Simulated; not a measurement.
Input file for the program: R-PBE0/def2-TZVPPD on C2H3N (SMILES CC#N) with ghost functions, monomers drawn apart or pushed together. Files ending in .json are basis or fitting sets from the Basis Set Exchange.

Input:
```yaml
crystal:
  periodic: [false, false, false]
  atoms:
    - {symbol: C, position_ang: [1.09561314, -0.36945152, 3.56915394]}
    - {symbol: C, position_ang: [0.18417234, 0.69084927, 3.17252103]}
    - {symbol: N, position_ang: [-0.53485112, 1.52633030, 2.84588871]}
    - {symbol: H, position_ang: [1.44335405, -0.89391836, 2.67981746]}
    - {symbol: H, position_ang: [1.95347612, 0.05108440, 4.09450260]}
    - {symbol: H, position_ang: [0.58835132, -1.07310849, 4.22966436]}
basis:
  gaussian:
    orbitals: def2-TZVPPD.json
    ghost_atoms:
      - {symbol: C, position_ang: [0.37294261, 0.59248336, -0.17772554]}
      - {symbol: F, position_ang: [1.16322483, -0.29152224, 0.56562076]}
      - {symbol: H, position_ang: [-0.17778043, 1.22592879, 0.51524117]}
      - {symbol: H, position_ang: [1.03059958, 1.19012706, -0.80904037]}
      - {symbol: H, position_ang: [-0.31110324, 0.00621348, -0.79144142]}
hamiltonian:
  xc: {name: PBE0}
scf: {lower_state_search: off}
```

The head of its log:

```
WARN dft: RAYON_NUM_THREADS=2 ignored (pool sized by the plan → 2); use --threads N
Functional definition: PBE0
these checks for a lower state are left out or cut short: stability, starts, cluster_reference, orbital_swaps, neighbouring_geometries, increment
integrals: 0.19 GiB planned
1208 factors; their error is unknown
mean field: 1.81 GiB planned
mean field evaluation 1: about -3604.2989 eV, gradient 4.9e1 eV
mean field evaluation 2: about -3601.5766 eV, gradient 6.0e1 eV
```

Problem. Predict the final total energy.

Solution. -132.6427 hartree.
